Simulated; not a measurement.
**One arrangement of a pair**

The pair of CO (SMILES [C-]#[O+], atoms 1–2) and CH₂O₂ (SMILES OC=O, atoms 3–7), both closed shells, in one local arrangement (a lower one may exist), relaxed at PBE0-D4/def2-TZVP:

C1  (0.132, -0.638, -2.505)
O2  (-0.389, -0.067, -3.320)
O3  (0.263, 0.019, 2.105)
C4  (0.109, -0.009, 0.780)
O5  (-0.539, 0.773, 0.149)
H6  (-0.241, 0.777, 2.439)
H7  (0.664, -0.854, 0.351)
(Å)

Computed with an electronic-structure code (basis: def2-TZVPPD, with def2-QZVPPD for the basis limit); correlated methods freeze the cores. B3LYP uses VWN-RPA correlation. Extrapolation: Hartree–Fock as exp(−7.88 √X), correlation as X^−2.97. Interaction energies count from these two fragments, frozen as in the pair, with the counterpoise correction; negative means bound.

Task: What is the interaction energy by CCSD(T) at an estimated basis limit (MP2 extrapolated from triple and quadruple zeta, plus CCSD(T) − MP2 in triple zeta)? (Judge from chemistry; the value comes from the calculation.)

Result: Computed: -6.0 kJ/mol. Hartree–Fock alone gives -0.7 kJ/mol at the basis limit. It counts from the two fragments frozen as in the pair.

The same quantity by other methods in triple zeta, and each one's difference from that estimate:
| method | E_int (kJ/mol) | difference |
| --- | --- | --- |
| PBE-D4 | -7.1 | -1.1 |
| revPBE-D4 | -5.5 | 0.4 |
| BLYP-D4 | -5.5 | 0.5 |
| r2SCAN-D4 | -6.0 | -0.1 |
| B97M-V | -6.8 | -0.8 |
| PBE0-D4 | -6.5 | -0.5 |
| B3LYP-D4 | -6.0 | 0.0 |
| HSE06-D4 | -6.5 | -0.6 |
| wB97X-V | -6.4 | -0.4 |
| wB97M-V | -6.1 | -0.2 |
| B2PLYP | -3.6 | 2.3 |
| HF | -0.6 | 5.3 |
| MP2 | -5.3 | 0.6 |
| CCSD | -4.4 | 1.6 |
| CCSD(T) | -5.2 | 0.8 |
Differences are method less estimate.

Task: Which atoms make the shortest contact between the fragments?

Result: C1 and H7, 2.91 Å apart.

Basis-set superposition shift (counterpoise-corrected less uncorrected): CCSD(T) 1.2; MP2 1.2; HF 0.1; PBE0-D4 0.2; wB97M-V 0.1 kJ/mol.

The T1 diagnostic stays at or below 0.020.

For scale, one of the runs: CCSD(T)/def2-TZVPPD, 228 basis functions, launched by `dft run in.yaml --threads 4 --pin off --events-out ev --progress --plain --max-ram 9574MiB`. The run took 100 s on 4 CPU threads of an Arm Neoverse V1 (shared host), with 4.1 GiB of host memory at its peak.
